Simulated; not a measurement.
Input for the program: U-CCSD(T)/cc-pV(D+d)Z on Si2, 2S+1 = 3, a point of a bond scan (R = 3.402 Å). Files ending in .json are basis or fitting sets from the Basis Set Exchange.

Input:
```yaml
crystal:
  periodic: [false, false, false]
  atoms:
    - {symbol: Si, position_ang: [-0.00000000, -0.00000000, -1.13385520]}
    - {symbol: Si, position_ang: [0.00000000, 0.00000000, 2.26771040]}
basis:
  gaussian:
    orbitals: cc-pV_D+d_Z.json
magnetization: {spin_polarized: true, initial_magnetization: 2}
correlation: {method: ccsd_t, electrons: outside_noble_gas}
scf: {omitted_lower_state_checks: [cluster_reference]}
```

It printed:

```
Functional definition: HF
[...]
these checks for a lower state are left out or cut short: cluster_reference
integrals: 0.02 GiB planned
516 factors; integrals over basis functions are off by at most 8.1e-4 eV
mean field: 0.11 GiB planned
mean field evaluation 1: about -15717.7620 eV, gradient 3.5e0 eV
mean field evaluation 2: about -15717.7924 eV, gradient 3.5e0 eV
mean field evaluation 4: about -15718.0405 eV, gradient 2.7e-1 eV
mean field evaluation 8: about -15718.0449 eV, gradient 8.9e-3 eV
mean field evaluation 16: about -15718.0449 eV, gradient 9.7e-4 eV
mean field evaluation 32: about -15719.8594 eV, gradient 4.7e-1 eV
mean field evaluation 64: about -15719.8815 eV, gradient 7.1e-3 eV
mean field evaluation 96: about -15718.3143 eV, gradient 1.7e0 eV
mean field evaluation 128: about -15719.8815 eV, gradient 4.9e-4 eV
mean field evaluation 160: about -15717.6767 eV, gradient 5.7e0 eV
mean field evaluation 192: about -15718.2579 eV, gradient 4.7e-1 eV
mean field evaluation 224: about -15719.1257 eV, gradient 2.2e-1 eV
mean field evaluation 256: about -15719.7421 eV, gradient 2.8e-3 eV
mean field evaluation 288: about -15719.4670 eV, gradient 3.7e-2 eV
mean field evaluation 320: about -15719.8717 eV, gradient 2.1e-1 eV
mean field evaluation 352: about -15719.8699 eV, gradient 3.6e-1 eV
mean field evaluation 384: about -15719.8335 eV, gradient 9.2e-1 eV
mean field evaluation 416: about -15719.8772 eV, gradient 3.9e-2 eV
mean field evaluation 448: about -15719.8722 eV, gradient 1.2e-3 eV
mean field evaluation 480: about -15719.8706 eV, gradient 1.1e-2 eV
mean field evaluation 512: about -15719.8809 eV, gradient 1.7e-1 eV
mean field evaluation 544: about -15719.8721 eV, gradient 4.0e-3 eV
mean field evaluation 576: about -15719.8125 eV, gradient 2.4e-3 eV
mean field evaluation 608: about -15719.8722 eV, gradient 7.9e-4 eV
mean field evaluation 640: about -15719.8641 eV, gradient 2.9e-1 eV
mean field evaluation 672: about -15719.8682 eV, gradient 5.3e-1 eV
mean field evaluation 704: about -15719.8167 eV, gradient 2.7e0 eV
mean field evaluation 736: about -15719.9106 eV, gradient 1.4e0 eV
mean field evaluation 768: about -15719.8125 eV, gradient 1.2e-2 eV
mean field evaluation 800: about -15719.8589 eV, gradient 1.3e-6 eV
mean field evaluation 832: about -15719.8708 eV, gradient 1.2e-2 eV
mean field evaluation 864: about -15719.8789 eV, gradient 5.3e-2 eV
mean field evaluation 896: about -15719.8419 eV, gradient 6.6e-2 eV
mean field evaluation 928: about -15717.5674 eV, gradient 6.2e0 eV
mean field evaluation 960: about -15718.2288 eV, gradient 5.5e-1 eV
mean field evaluation 992: about -15719.1604 eV, gradient 1.4e-2 eV
mean field evaluation 1024: about -15719.8217 eV, gradient 3.5e-1 eV
mean field evaluation 1056: about -15719.8595 eV, gradient 1.1e-1 eV
mean field evaluation 1088: about -15719.8747 eV, gradient 5.4e-2 eV
mean field -15720.00112790 eV, -577.6993860510 hartree, gradient 4.5e-6 eV, S^2 3.026617; 38 other end points of the search recorded, 0 dependent functions left out
10 core orbitals not correlated
reference -15720.00112790 eV, -577.6993860510 hartree; 5, 3 occupied and 31, 33 virtual orbitals, 516 factors
second order -2.49011025 eV of doubles, -0.00000000 eV of singles
coupled cluster: 0.09 GiB planned
cycle   1  -3.18610655 eV  change   -7.0e-1 eV  update   8.9e-2
cycle   2  -3.56036147 eV  change   -3.7e-1 eV  update   4.4e-2
cycle   3  -3.60386674 eV  change   -4.4e-2 eV  update   2.3e-2
cycle   4  -3.62827836 eV  change   -2.4e-2 eV  update   1.7e-2
cycle   5  -3.65594558 eV  change   -2.8e-2 eV  update   1.2e-2
cycle   6  -3.65702319 eV  change   -1.1e-3 eV  update   5.2e-3
cycle   7  -3.66028192 eV  change   -3.3e-3 eV  update   2.8e-3
cycle   8  -3.66390563 eV  change   -3.6e-3 eV  update   1.8e-3
cycle   9  -3.66208035 eV  change    1.8e-3 eV  update   9.2e-4
cycle  10  -3.66321361 eV  change   -1.1e-3 eV  update   4.8e-4
cycle  11  -3.66336369 eV  change   -1.5e-4 eV  update   2.8e-4
cycle  12  -3.66344656 eV  change   -8.3e-5 eV  update   1.7e-4
cycle  13  -3.66331032 eV  change    1.4e-4 eV  update   9.0e-5
cycle  14  -3.66333043 eV  change   -2.0e-5 eV  update   3.8e-5
cycle  15  -3.66335742 eV  change   -2.7e-5 eV  update   2.4e-5
cycle  16  -3.66336473 eV  change   -7.3e-6 eV  update   1.6e-5
cycle  17  -3.66336130 eV  change    3.4e-6 eV  update   1.1e-5
cycle  18  -3.66336069 eV  change    6.2e-7 eV  update   6.2e-6
coupled cluster: 0.09 GiB planned
perturbative correction -0.16067429 eV, -0.0059046712 hartree
WARN: the results are in doubt because among natural orbitals full CI differs from the method by -0.106 eV
Total energy: -15723.82516288 eV, -577.8399167444 hartree
In doubt: among natural orbitals full CI differs from the method by -0.106 eV
Checks for a lower state left out: cluster_reference
```

The calculation finished and met its thresholds. Its determinant has ⟨S²⟩ = 3.03, a mixture of spin states.

Warnings raised: large difference.

Cost: very roughly 40 core-seconds.
